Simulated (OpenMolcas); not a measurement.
# A workflow on [AlH3]− (SMILES [AlH3-])

Aim: a series of 9 runs (ROHF/3-21G, CASSCF(7,7)/3-21G, CASPT2(7,7)/3-21G, CASPT2[IPEA 0](7,7)/3-21G, SC-NEVPT2(7,7)/3-21G, PC-NEVPT2(7,7)/3-21G, MC-PDFT[tPBE](7,7)/3-21G, MRCI(7,7)/3-21G, and more) of [AlH3]−. 

Program for the calculation: OpenMolcas 26.06.

## (1) Starting point

The species is [AlH3]− (4 atoms), meant as a doublet with charge -1. SMILES: `[AlH3-]`. The Al1–H3 distance was set to 2.106 Å, away from the relaxed value.

Bond lengths: Al1–H2 1.684 Å, Al1–H4 1.685 Å. Angles: H2–Al1–H4 101.1°.

## (2) The energy at ROHF/3-21G (run 1)

step1.inp reads:

```
&GATEWAY
  BASLIB
  $CurrDir
  COORD
  4
  angstrom
  Al       0.136202       0.740152      -0.396700
  H        0.769182       1.038872       1.135000
  H       -1.350110      -0.683860       0.050500
  H        1.336512      -0.240758      -1.057130
  BASIS
  3-21G
  GROUP
  NoSym

&SEWARD

&SCF
  UHF
  CHARGE
  -1
  SPIN
  2
  PRORBITALS
  1 1

&RASSCF
  FILEORB
  $Project.UnaOrb
  SPIN
  2
  NACTEL
  1 0 0
  INACTIVE
  8
  RAS2
  1
  OUTORBITALS
  Canonical
  ORBLISTING
  Nothing
```

The basis set 3-21G is read from a file made from the Basis Set Exchange's data (not shown).

On the command line:

```bash
$ export MOLCAS_MEM=1860
$ pymolcas step1.inp > step1.log
```

What it wrote, shortened:

```text
--- Start Module: gateway ---
[...]
--- Stop Module: gateway /rc=_RC_ALL_IS_WELL_ ---
[...]
      Basis functions           19
[...]
--- Start Module: scf ---
[...]
       Convergence after  16 Iterations
[...]
::    Total SCF energy                               -242.2463423131
[...]
      Total spin, S                                     0.5011016449
[...]
--- Stop Module: scf /rc=_RC_ALL_IS_WELL_ ---
--- Start Module: rasscf ---
[...]
      Number of active orbitals                  1
[...]
      Spin quantum number                      0.5
[...]
      Active orbitals                            1
[...]
      Number of CSFs                             1
[...]
      Number of root(s) required                 1
[...]
      Convergence after  7 iterations
[...]
      printout of CI-coefficients larger than  0.05 for root  1
      energy=    -242.245979
      conf/sym  1     Coeff  Weight
             1  u   1.00000 1.00000
      Natural orbitals and occupation numbers for root  1
      sym 1:   1.000000
      ************************************************************************************************************************
      *                                                    Final results                                                     *
[...]
::    RASSCF root number  1 Total energy:   -242.24597920
[...]
      Total electronic charge=   17.000000
      Total            charge=   -1.000000
[...]
      Dipole Moment (debye):
      Origin of the operator (angstrom)=    0.1479    0.6694   -0.3524
                   X=  5.0688E-01               Y=  2.6145E+00               Z= -1.3927E+00           Total=  3.0053E+00
      Center of Charge (angstrom)
[...]
--- Stop Module: rasscf /rc=_RC_ALL_IS_WELL_ ---
[...]
```

It took 2.4 s on 1 thread of Arm Neoverse V1, shared host; peak memory 0.37 GiB.

## (3) The energy at CASSCF(7,7)/3-21G (run 2)

step2.inp reads:

```
* AlH3 CASSCF
>>> EXPORT MOLCAS_PRINT=2

&GATEWAY
  BasLib=$CurrDir
  Coord
  4
  angstrom
  Al       0.136202       0.740152      -0.396700
  H        0.769182       1.038872       1.135000
  H       -1.350110      -0.683860       0.050500
  H        1.336512      -0.240758      -1.057130
  Basis=3-21G
  Group=NoSym

&SEWARD

&RASSCF
  FileOrb=$CurrDir/step1.RasOrb
  Spin=2
  Nactel=7 0 0
  Inactive=5
  Ras2=7
  OrbListing=Nothing
  OrbAppear=Compact
```

The basis set 3-21G is read from a file made from the Basis Set Exchange's data (not shown).

On the command line:

```bash
$ export MOLCAS_MEM=1860
$ pymolcas step2.inp > step2.log
```

What it wrote, shortened:

```text
--- Start Module: gateway ---
[...]
--- Stop Module: gateway /rc=_RC_ALL_IS_WELL_ ---
--- Start Module: seward ---
[...]
      Basis functions           19
--- Stop Module: seward /rc=_RC_ALL_IS_WELL_ ---
--- Start Module: rasscf ---
[...]
      Number of active orbitals                  7
[...]
      Spin quantum number                      0.5
[...]
      Active orbitals                            7
[...]
      Number of CSFs                           784
[...]
      Number of root(s) required                 1
[...]
      Convergence after 12 iterations
[...]
      printout of CI-coefficients larger than  0.05 for root  1
      energy=    -242.296099
      conf/sym  1111111     Coeff  Weight
             1  222u000  -0.97165 0.94410
            17  2202u00  -0.05756 0.00331
            80  220u200  -0.13912 0.01935
           110  202u020  -0.06484 0.00420
           115  202u002  -0.06078 0.00369
           123  ud2u0ud   0.07220 0.00521
      Natural orbitals and occupation numbers for root  1
      sym 1:   1.979366   1.966433   1.944793   1.004164   0.051596   0.025949   0.027699
      ************************************************************************************************************************
      *                                                    Final results                                                     *
[...]
::    RASSCF root number  1 Total energy:   -242.29609852
[...]
      Total electronic charge=   17.000000
      Total            charge=   -1.000000
[...]
      Dipole Moment (debye):
      Origin of the operator (angstrom)=    0.1479    0.6694   -0.3524
                   X=  3.9509E-01               Y=  1.9864E+00               Z= -1.0554E+00           Total=  2.2838E+00
      Center of Charge (angstrom)
[...]
--- Stop Module: rasscf /rc=_RC_ALL_IS_WELL_ ---
[...]
```

Wall time 2 s (1 thread of Arm Neoverse V1, shared host); peak memory 0.37 GiB.

Runs 3 to 8 aren't shown in full; the table further down has their settings and results.

## (4) The energy at MRACPF(7,7)/3-21G (run 9)

step9.inp reads:

```
&GATEWAY
BasLib=$CurrDir
Coord
4
angstrom
Al       0.136202       0.740152      -0.396700
H        0.769182       1.038872       1.135000
H       -1.350110      -0.683860       0.050500
H        1.336512      -0.240758      -1.057130
Basis=3-21G
Group=NoSym
&SEWARD
&RASSCF
FileOrb=$CurrDir/step2.RasOrb
Spin=2
Nactel=7 0 0
Inactive=5
Ras2=7
OrbListing=Nothing
OrbAppear=Compact
&MOTRA
LumOrb
Frozen=5
&GUGA
Electrons=7
Spin=2
Inactive=0
Active=7
CIAll=1
&MRCI
ACPF
```

The basis set 3-21G is read from a file made from the Basis Set Exchange's data (not shown).

On the command line:

```bash
$ export MOLCAS_MEM=1860
$ pymolcas step9.inp > step9.log
```

What it wrote, shortened:

```text
--- Start Module: gateway ---
[...]
--- Stop Module: gateway /rc=_RC_ALL_IS_WELL_ ---
[...]
      Basis functions           19
[...]
      Number of active orbitals                  7
[...]
      Spin quantum number                      0.5
[...]
      Active orbitals                            7
[...]
      Number of CSFs                           784
[...]
      Number of root(s) required                 1
[...]
      Convergence after  5 iterations
[...]
      printout of CI-coefficients larger than  0.05 for root  1
      energy=    -242.296099
      conf/sym  1111111     Coeff  Weight
             1  222u000   0.97165 0.94410
            17  2202u00   0.05756 0.00331
            80  220u200   0.13911 0.01935
           110  202u020   0.06484 0.00420
           115  202u002   0.06077 0.00369
           123  ud2u0ud  -0.07220 0.00521
      Natural orbitals and occupation numbers for root  1
      sym 1:   1.979365   1.966433   1.944803   1.004164   0.051587   0.025951   0.027697
      ************************************************************************************************************************
      *                                                    Final results                                                     *
[...]
::    RASSCF root number  1 Total energy:   -242.29609852
[...]
      Dipole Moment (debye):
      Origin of the operator (angstrom)=    0.1479    0.6694   -0.3524
                   X=  3.9540E-01               Y=  1.9864E+00               Z= -1.0553E+00           Total=  2.2838E+00
      Center of Charge (angstrom)
[...]
      *** WARNING: Default frozen orbitals is overwritten by user input.
      *** Default values:   2
[...]
--- Start Module: guga ---
[...]
--- Stop Module: guga /rc=_RC_ALL_IS_WELL_ ---
--- Start Module: mrci ---
[...]
       USE THE DEFAULT ACPF G-VALUE GFAC=  0.28571428571428570
[...]
      Total electronic charge=   17.000000
      Total            charge=   -1.000000
[...]
  ACPF State   1     Total energy:   -242.31450434
[...]
--- Stop Module: mrci /rc=_RC_ALL_IS_WELL_ ---
[...]
```

It took 6 s on 1 thread of Arm Neoverse V1, shared host; peak memory 0.37 GiB.

## (5) All runs side by side

| run | level | active rule | inactive | energy (Eh) | wall time |
| --- | --- | --- | --- | --- | --- |
| 1 | ROHF/3-21G | – | – | -242.245979 | 2.4 s |
| 2 | CASSCF(7,7)/3-21G | full valence | 5 | -242.296099 | 2 s |
| 3 | CASPT2(7,7)/3-21G | full valence | 5 | -242.309467 | 2 s |
| 4 | CASPT2[IPEA 0](7,7)/3-21G | full valence | 5 | -242.310111 | 2 s |
| 5 | SC-NEVPT2(7,7)/3-21G | full valence | 5 | -242.308263 | 2.3 s |
| 6 | PC-NEVPT2(7,7)/3-21G | full valence | 5 | -242.308469 | 2.2 s |
| 7 | MC-PDFT[tPBE](7,7)/3-21G | full valence | 5 | -242.662264 | 2.2 s |
| 8 | MRCI(7,7)/3-21G | full valence | 5 | -242.314301 | 6.3 s |
| 9 | MRACPF(7,7)/3-21G | full valence | 5 | -242.314504 | 6 s |

## (6) Outcome

| quantity | value |
| --- | --- |
| run 9, MRACPF(7,7)/3-21G: total energy | -242.31450 Eh |

In words: Below the ROHF energy at the same shape and in the same basis (3-21G): CASSCF(7,7) -50.1 mEh; CASPT2(7,7) -63.5 mEh; CASPT2[IPEA 0](7,7) -64.1 mEh; SC-NEVPT2(7,7) -62.3 mEh; PC-NEVPT2(7,7) -62.5 mEh; MRCI(7,7) -68.3 mEh. Active-space methods hold only the correlation inside their space unless a perturbation or CI step follows. All runs together took 28 s, the longest 6.3 s.
